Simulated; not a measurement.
Compare A (`OC1C=C1`) with its isomer B (`OC1=CC1`).

Calculated with an electronic-structure code (gas phase, PBE0-D4/def2-TZVP geometries, no zero-point term in ΔE). CCSD(T)/CBS adds triple-zeta CCSD(T) − MP2 to the extrapolated MP2 energy (def2 sets, frozen cores). DFT in def2-TZVPP. One conformer a species, not always the lowest.

**Question.** Which isomer does CCSD(T)/CBS put lower? Give the gap. (Estimate.)

**Answer.** The program gave: A, by 7.1 kJ/mol.

**Question.** Give E(B) − E(A) in kJ/mol with ωB97M-V, CCSD(T)/def2-SVP, r2SCAN-D4, PBE0-D4, BLYP-D4, LDA (SPW92), MP2/def2-TZVPP. (Estimate.)

**Answer.** The calculation gave: ωB97M-V 3.5, CCSD(T)/def2-SVP -1.6, r2SCAN-D4 -1.5, PBE0-D4 -2.5, BLYP-D4 -1.7, LDA (SPW92) -7.4, MP2/def2-TZVPP 3.1. The order is the other way round with CCSD(T)/def2-SVP, r2SCAN-D4, PBE0-D4, BLYP-D4, LDA (SPW92).

**Question.** Does the order hold for the free energy at 298.15 K (harmonic terms from PBE0-D4)? (Best estimate.)

**Answer.** The program gave: Yes: G(B) − G(A) = +9.8 kJ/mol, for one conformer each.

Largest T1 diagnostic: 0.012.

From BLYP to BHLYP (50 % exact exchange), in def2-TZVPP and without D4, E(B) − E(A) moves by +5.5 kJ/mol. Leaving LDA and LC-ωPBE aside and taking each functional with its dispersion term where it has one, the values, not all of them listed here, spread over 8.8 kJ/mol, from PBE-D4 to ωB97M-V.

Wall-clock times of runs on species here (8 atoms): BLYP-D4/def2-TZVPP single point (2 runs), 1.4 to 1.8 s each; LC-wPBE/def2-TZVPP single point (2 runs), 1.6 to 2.3 s each; wB97M-V/def2-TZVPP single point (2 runs), 7 s each; PBE0-D4/def2-TZVP vibrational analysis (2 runs), 63 s to 1.7 min each. They ran on 2 threads of Arm Neoverse V2 or Intel Xeon Platinum 8375C. The hosts were shared with other jobs. The program was a development build.
